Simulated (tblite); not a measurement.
**IPEA1-xTB (ddCOSMO ε = 46.7) run of CH3BO (B(CO)H3)**

What is the vertical ionisation energy of CH3BO (B(CO)H3) at IPEA1-xTB (ddCOSMO ε = 46.7)? 

The results are computed with tblite 0.8.0.

6 further runs of the same task are left out: 4 that didn't finish, 2 set aside as unsound or not needed.

### 1 Starting point

CH3BO has 6 atoms, charge 0, and is taken as a singlet. As SMILES, `[H]B([H])([H])<-[C-]#[O+]`. The coordinates come from a GFN2-xTB relaxation.

Bond lengths: B1–C2 1.474 Å, C2–O3 1.142 Å, B1–H4 1.187 Å, B1–H5 1.186 Å, B1–H6 1.187 Å. Angles: B1–C2–O3 178.9°, C2–B1–H4 105.5°, C2–B1–H5 107.4°, C2–B1–H6 105.7°, H4–B1–H5 112.6°, H4–B1–H6 112.5°, H5–B1–H6 112.6°.

### 2 The energy at IPEA1-xTB (ddCOSMO ε = 46.7)

Input file geom.xyz:

```xyz
6

B     -0.013250     0.005270    -0.516110
C      0.011910     0.007900     0.957520
O      0.044170    -0.008430     2.099160
H      1.125420     0.004210    -0.852220
H     -0.589380     0.982500    -0.862300
H     -0.578870    -0.991440    -0.826050
```

Input file run.py:

```python
# IPEA1-xTB single point with ASE
import json
import numpy as np
from ase.io import read
from tblite.ase import TBLite
from ase.units import Hartree
from ase.units import Debye

molecule = read("geom.xyz")
start = molecule.get_positions()

molecule.calc = TBLite(
    method="IPEA1-xTB",
    accuracy=0.01,
    guess="eeqbc",
    solvation=("ddX", 46.7, "cosmo"),
    verbosity=0,
)
print(f"Potential energy: {molecule.get_potential_energy() / Hartree:.6f} Eh")
print(f"Dipole: {np.linalg.norm(molecule.get_dipole_moment()) / Debye:.4f} D")
print("Charges:", np.round(molecule.get_charges(), 4))
json.dump(dict(energy=molecule.get_potential_energy(), forces=molecule.get_forces().tolist(), dipole=molecule.get_dipole_moment().tolist(), charges=molecule.get_charges().tolist(),
               symbols=molecule.get_chemical_symbols(), start=start.tolist(), final=molecule.positions.tolist()), open("results.json", "w"))
```

Command:

```
$ python run.py
```

Standard output:

```text
Potential energy: -10.420026 Eh
Dipole: 2.2200 D
Charges: [-0.2715  0.2829 -0.0348  0.0087  0.0065  0.0083]
```

Wall time 0.44 s (1 thread of Intel Xeon 6975P-C (Granite Rapids), shared host).

### 3 The doublet cation, same level

Input file molecule.xyz:

```xyz
6

B     -0.013250     0.005270    -0.516110
C      0.011910     0.007900     0.957520
O      0.044170    -0.008430     2.099160
H      1.125420     0.004210    -0.852220
H     -0.589380     0.982500    -0.862300
H     -0.578870    -0.991440    -0.826050
```

Input file run.py:

```python
"""IPEA1-xTB single point with ASE"""
import json
import numpy as np
from ase.io import read
from tblite.ase import TBLite
from ase.units import kcal, mol as mol_
from ase.units import Debye

molecule = read("molecule.xyz")
start = molecule.get_positions()

molecule.calc = TBLite(
    method="IPEA1-xTB",
    charge=1,
    multiplicity=2,
    accuracy=0.01,
    guess="eeqbc",
    solvation=("ddX", 46.7, "cosmo"),
    verbosity=0,
)
print(f"Energy: {molecule.get_potential_energy() / (kcal / mol_):.6f} kcal/mol")
print(f"Dipole: {np.linalg.norm(molecule.get_dipole_moment()) / Debye:.4f} D")
for a, q in zip(molecule, molecule.get_charges()):
    print(f"{a.symbol}{a.index + 1} {q:+.4f}")
json.dump(dict(energy=molecule.get_potential_energy(), forces=molecule.get_forces().tolist(), dipole=molecule.get_dipole_moment().tolist(), charges=molecule.get_charges().tolist(),
               symbols=molecule.get_chemical_symbols(), start=start.tolist(), final=molecule.positions.tolist()), open("results.json", "w"))
```

Command:

```
$ python run.py
```

Standard output:

```text
Energy: -6201.923117 kcal/mol
Dipole: 0.2296 D
B1 -0.0438
C2 +0.3215
O3 +0.0655
H4 +0.2183
H5 +0.2188
H6 +0.2196
```

It took 0.44 s on 1 thread of Intel Xeon 6975P-C (Granite Rapids), shared host.

### 4 Summary of results

Level: IPEA1-xTB (ddCOSMO ε = 46.7).

| quantity | value |
| --- | --- |
| singlet CH3BO: total energy | -10.42003 Eh |
| singlet CH3BO: dipole moment | 2.22 D |
| singlet CH3BO: largest force on an atom | 5.651 eV/Å |
| doublet cation: total energy | -9.88339 Eh |
| doublet cation: largest force on an atom | 7.059 eV/Å |
| vertical ionisation energy (to the doublet cation) | 14.603 eV |

The vertical ionisation energy comes to 14.60 eV (1409 kJ/mol). The largest force (singlet CH3BO) is 5.65 eV/Å: the shape isn't a stationary point for this species at this level. The continuum is in equilibrium with both charges, so this lies below a true vertical value in solution, where the slow polarisation stays frozen. No empirical shift is applied, and without it xTB methods put this difference several eV too high. Mulliken charges (singlet CH3BO) run from -0.27 on B1 to +0.28 on C2. Mulliken charges (doublet cation) run from -0.04 on B1 to +0.32 on C2.
